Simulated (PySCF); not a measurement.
# SiH4S (sulfanylsilane): levels of theory compared

Aim: a comparison of 3 runs (PBE0/STO-3G, wB97X-V/STO-3G, CCSDT(Q)/STO-3G) of SiH4S (sulfanylsilane). 

Program for the calculation: PySCF 2.14.0.

2 further runs of the same task are left out: 2 set aside as unsound or not needed.

### Step 1. The system as given

SiH4S has 6 atoms, charge 0, and is taken as a singlet. As SMILES, `[SiH3]S`. One bond was lengthened or shortened from a relaxed shape.

Bond lengths: Si1–S2 2.137 Å, Si1–H3 1.485 Å, Si1–H4 1.482 Å, Si1–H5 1.485 Å, S2–H6 1.612 Å. Angles: Si1–S2–H6 94.7°, S2–Si1–H3 111.6°, S2–Si1–H4 104.8°, S2–Si1–H5 111.6°, H3–Si1–H4 110.0°, H3–Si1–H5 108.8°, H4–Si1–H5 110.0°.

### Step 2. A single-point energy at PBE0/STO-3G (run 1)

The input, run.py:

```python
from pyscf import gto, dft

system = gto.M(
    atom='''
Si    -0.093562    -0.518574    -0.471899
S      0.983538    -0.267774     1.356901
H     -1.553562    -0.329474    -0.277499
H      0.184838    -1.913474    -0.888399
H      0.376038     0.426026    -1.516999
H      0.526100     1.263300     1.572300
''',
    verbose=4,
    charge=0,
    basis='sto-3g',
    max_memory=1860,
    spin=0,
)

mf = dft.RKS(system, xc='pbe0')
mf.conv_tol = 1e-10
mf.grids.level = 5
mf.kernel()
if not mf.converged:
    mf = mf.newton().run(mf.mo_coeff, mf.mo_occ)

energy = mf.e_tot
print('E = %.10f Eh' % energy)
```

Command:

```bash
OMP_NUM_THREADS=1 python run.py
```

Output:

```text
PySCF version 2.14.0

[... 69 lines left out ...]
converged SCF energy = -682.039153570964
E = -682.0391535710 Eh
```

Run time: 2.6 s. Hardware: 1 thread of Arm Neoverse V2, shared host; peak memory 0.21 GiB.

### Step 3. A single-point energy at wB97X-V/STO-3G (run 2)

The input, job.py:

```python
from pyscf import gto, dft

system = gto.Mole()
system.atom = '''
Si    -0.176807    -0.979963    -0.891760
S      1.858617    -0.506020     2.564171
H     -2.935807    -0.622616    -0.524397
H      0.349293    -3.615942    -1.678831
H      0.710609     0.805072    -2.866713
H      0.994185     2.387291     2.971216
'''
system.unit = 'bohr'
system.max_memory = 1860
system.charge = 0
system.basis = 'sto-3g'
system.verbose = 3
system.build()

mf = dft.RKS(system)
mf.xc = 'wb97x-v'
mf.grids.level = 5
mf.conv_tol = 1e-10
mf.nlcgrids.level = 1
mf.kernel()
if not mf.converged:
    mf = mf.newton().run(mf.mo_coeff, mf.mo_occ)

energy = mf.e_tot
print('E = %.10f Eh' % energy)
```

Command:

```bash
OMP_NUM_THREADS=1 python job.py
```

Output:

```text
converged SCF energy = -682.196011946738
E = -682.1960119467 Eh
```

Run time: 17 s. Hardware: 1 thread of Arm Neoverse V2, shared host; peak memory 0.21 GiB.

### Step 4. The energy at CCSDT(Q)/STO-3G (run 3)

The input, input.py:

```python
from pyscf import gto, cc

mol = gto.M(
    atom='''
Si    -0.176807    -0.979963    -0.891760
S      1.858617    -0.506020     2.564171
H     -2.935807    -0.622616    -0.524397
H      0.349293    -3.615942    -1.678831
H      0.710609     0.805072    -2.866713
H      0.994185     2.387291     2.971216
''',
    verbose=4,
    max_memory=1860,
    basis='sto-3g',
    charge=0,
    unit='bohr',
)

calc0 = mol.RHF()
calc0.conv_tol = 1e-10
calc0.kernel()
if not calc0.converged:
    calc0 = calc0.newton().run(calc0.mo_coeff, calc0.mo_occ)

mycc = cc.CCSDT(calc0, frozen=10)
mycc.kernel()
e_bracket, e_q = mycc.ccsdt_q()
e_tot = mycc.e_tot + e_q
print('E(%s) = %.9f' % ('CCSDT(Q)', e_tot))
```

Command:

```bash
OMP_NUM_THREADS=1 python input.py
```

Output:

```text
PySCF version 2.14.0

[... 56 lines left out ...]
converged SCF energy = -681.072216789758
[... 16 lines left out ...]
WARN: A large `blksize` is being used, which may cause large memory consumption
[... 12 lines left out ...]
Init t2, MP2 energy = -681.145644263899  E_corr(MP2) -0.073427474141
[... 12 lines left out ...]
RCCSDT converged
[... 5 lines left out ...]
E(CCSDT(Q)) = -681.181784883
```

Wall time 1.2 s (1 thread of Arm Neoverse V2, shared host); peak memory 0.12 GiB.

### Step 5. The series

```
run            level  nlc grid  integration grid  energy (Eh)  dipole moment (D) of the reference  HOMO energy (eV)  LUMO energy (eV)  wall time
  1      PBE0/STO-3G         –                 5  -682.039154                                0.95             -3.53              4.36      2.6 s
  2   wB97X-V/STO-3G         1                 5  -682.196012                                1.00             -6.08              6.86       17 s
  3  CCSDT(Q)/STO-3G         –                 –  -681.181785                                1.07             -7.08              9.36      1.2 s
```

### Step 6. Summary of results

| quantity | value |
| --- | --- |
| run 3: total energy | -681.18178 Eh |
| run 3: dipole moment (Hartree–Fock density) | 1.07 D |
| run 3: HOMO energy (Hartree–Fock orbitals) | -7.08 eV |
| run 3: LUMO energy (Hartree–Fock orbitals) | 9.36 eV |
| run 3: HOMO–LUMO gap (Hartree–Fock orbitals) | 16.44 eV |
| run 3: correlation energy (10 core orbitals frozen) | -109.6 mEh |
| run 3: T1 diagnostic | 0.006 |

What this shows: Totals of different functionals can't be ranked against each other. In runs 1, 2, 3 the basis is minimal, so the values are rough. All runs together took 21 s, the longest 17 s.
